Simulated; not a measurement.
Nudged elastic band run: F2H2Si

Input file:

```yaml
crystal:
  periodic: [false, false, false]
  atoms:
    - { symbol: Si, position_ang: [0.210261, 0.021534, 0.201472] }
    - { symbol: H, position_ang: [0.18572, -0.042616, 1.680722] }
    - { symbol: F, position_ang: [1.745562, 0.00193, -0.288306] }
    - { symbol: H, position_ang: [-0.454238, 1.212557, -0.375399] }
    - { symbol: F, position_ang: [-0.505403, -1.299407, -0.382089] }
basis:
  gaussian: { orbitals: def2-SVP }
hamiltonian:
  xc: pbe0
  dispersion: d4
neb:
  order_check: false
  images: 5
  f_tol: 0.05
  max_iterations: 60
  final_atoms:
    - { symbol: Si, position_ang: [-0.78695746, 0.20458615, 0.1793845] }
    - { symbol: H, position_ang: [1.48569139, -0.31374046, 1.51805697] }
    - { symbol: F, position_ang: [1.42189615, 0.12532343, 0.70187741] }
    - { symbol: H, position_ang: [-0.32638301, 1.11711336, -0.97113716] }
    - { symbol: F, position_ang: [-0.61234508, -1.23928447, -0.59178172] }
  initial_path:
    images:
      - { positions_ang: [[0.210261, 0.021534, 0.201472], [0.18572, -0.042616, 1.680722], [1.745562, 0.00193, -0.288306], [-0.454238, 1.212557, -0.375399], [-0.505403, -1.299407, -0.382089]] }
      - { positions_ang: [[0.1401955, 0.01452186, 0.13430576], [0.41885898, -0.02920646, 1.58857361], [1.74139431, 0.00057571, -0.04274609], [-0.53153125, 1.20615265, -0.41187357], [-0.58701555, -1.29804576, -0.43185971]] }
      - { positions_ang: [[0.07013, 0.00750971, 0.06713952], [0.65199796, -0.01579691, 1.49642521], [1.73722663, -0.00077858, 0.20281382], [-0.60882449, 1.19974829, -0.44834814], [-0.6686281, -1.29668451, -0.48163042]] }
      - { positions_ang: [[6.45e-05, 0.00049757, -2.672e-05], [0.88513694, -0.00238737, 1.40427682], [1.73305894, -0.00213288, 0.44837373], [-0.68611774, 1.19334394, -0.4848227], [-0.75024064, -1.29532327, -0.53140113]] }
      - { positions_ang: [[-0.26227615, 0.0685271, 0.05977702], [1.08532176, -0.10617173, 1.44220354], [1.62933801, 0.04035256, 0.53287496], [-0.56620616, 1.16793375, -0.64692752], [-0.70427546, -1.27664367, -0.55152799]] }
      - { positions_ang: [[-0.5246168, 0.13655662, 0.11958076], [1.28550657, -0.2099561, 1.48013025], [1.52561708, 0.08283799, 0.61737618], [-0.44629458, 1.14252355, -0.80903234], [-0.65831027, -1.25796407, -0.57165485]] }
      - { positions_ang: [[-0.78695746, 0.20458615, 0.1793845], [1.48569139, -0.31374046, 1.51805697], [1.42189615, 0.12532343, 0.70187741], [-0.32638301, 1.11711336, -0.97113716], [-0.61234508, -1.23928447, -0.59178172]] }
```

Command:

```bash
$ dft run input.yaml --threads 1 --pin off --max-ram 2048MiB --backend cpu --events-out ev --progress --plain --runs-dir out
```

Output, in part (warnings, iteration lines, the closing report on the highest movable image, with atoms numbered from 0):

```
NEB end point (image 0): max|allowed force component| = 6.956e-3 eV/Å (the criterion of neb.relax_end_points is 1.000e-2)
NEB end point (image 6): max|allowed force component| = 3.215e-2 eV/Å (the criterion of neb.relax_end_points is 1.000e-2)
NEB iter   1: max|band force component| = 7.288e0 eV/Å  barrier→ = 4.8544 eV  barrier← = 1.6337 eV  Δτ_max = 0.1897 Å  (159 SCF iters)
NEB iter   2: max|band force component| = 2.751e0 eV/Å  barrier→ = 3.7963 eV  barrier← = 0.5756 eV  Δτ_max = 0.1867 Å  (139 SCF iters)
NEB iter   3: max|band force component| = 1.556e0 eV/Å  barrier→ = 3.6302 eV  barrier← = 0.4096 eV  Δτ_max = 0.0637 Å  (136 SCF iters)
NEB iter   4: max|band force component| = 8.903e-1 eV/Å  barrier→ = 3.5057 eV  barrier← = 0.2851 eV  Δτ_max = 0.0281 Å  (132 SCF iters)
NEB iter   5: max|band force component| = 8.938e-1 eV/Å  barrier→ = 3.4822 eV  barrier← = 0.2615 eV  CI = image 4  Δτ_max = 0.1799 Å  (120 SCF iters)
NEB iter   6: max|band force component| = 1.313e0 eV/Å  barrier→ = 3.7501 eV  barrier← = 0.5295 eV  CI = image 4  Δτ_max = 0.0807 Å  (131 SCF iters)
NEB iter   7: max|band force component| = 2.000e0 eV/Å  barrier→ = 3.6656 eV  barrier← = 0.4449 eV  CI = image 4  Δτ_max = 0.0392 Å  (130 SCF iters)
NEB iter   8: max|band force component| = 1.144e0 eV/Å  barrier→ = 3.6746 eV  barrier← = 0.4539 eV  CI = image 4  Δτ_max = 0.0603 Å  (124 SCF iters)
NEB iter   9: max|band force component| = 2.297e-1 eV/Å  barrier→ = 3.6849 eV  barrier← = 0.4643 eV  CI = image 4  Δτ_max = 0.0140 Å  (133 SCF iters)
NEB iter  10: max|band force component| = 2.118e-2 eV/Å  barrier→ = 3.6825 eV  barrier← = 0.4618 eV  CI = image 4  Δτ_max = 0.0000 Å  (235 SCF iters)
Total energy: -13327.83723422 eV, -489.7889844249 hartree
Atom 0 at    -0.306626     0.044332     0.303297 Å, force    -0.015751    -0.009104    -0.002479 eV/Å
Atom 1 at     0.962116    -0.048032     1.376149 Å, force     0.020594    -0.005718     0.013090 eV/Å
Atom 2 at     1.631482    -0.005322     0.438177 Å, force    -0.020360     0.000649    -0.006072 eV/Å
Atom 3 at    -0.486429     1.172914    -0.678786 Å, force     0.004221    -0.004196    -0.009669 eV/Å
Atom 4 at    -0.618641    -1.269894    -0.602438 Å, force     0.011297     0.018369     0.005130 eV/Å
Dipole moment:    -0.080739     0.226045     0.202496 e Å
```

The run converged. Neighbouring images differ by up to 1.6 eV, so the band resolves the path poorly. A vibrational analysis at the climbing image gives one clearly imaginary mode, 1200i cm⁻¹: a first-order saddle point. The orbitals stay closed-shell, which can raise the energy where a bond breaks towards radicals; this wasn't checked here.

Final band (atoms are numbered from 1 in the order of the input):

```
image  path coordinate (Å)  energy (kJ/mol)  Si1–H2 (Å)  Si1–F3 (Å)  H2–F3 (Å)
    0                 0.00              0.0        1.48        1.61       2.51
    1                 0.34             24.8        1.48        1.61       2.21
    2                 0.67            115.7        1.48        1.64       1.85
    3                 1.01            269.9        1.52        1.76       1.49
    4                 1.34            355.3        1.66        1.94       1.15
    5                 1.83            317.1        2.23        2.21       0.94
    6                 2.32            310.7        2.69        2.27       0.93
```

Run time: 52 s on 1 thread of Arm Neoverse V2, on a shared host, peak memory 0.1 GiB.
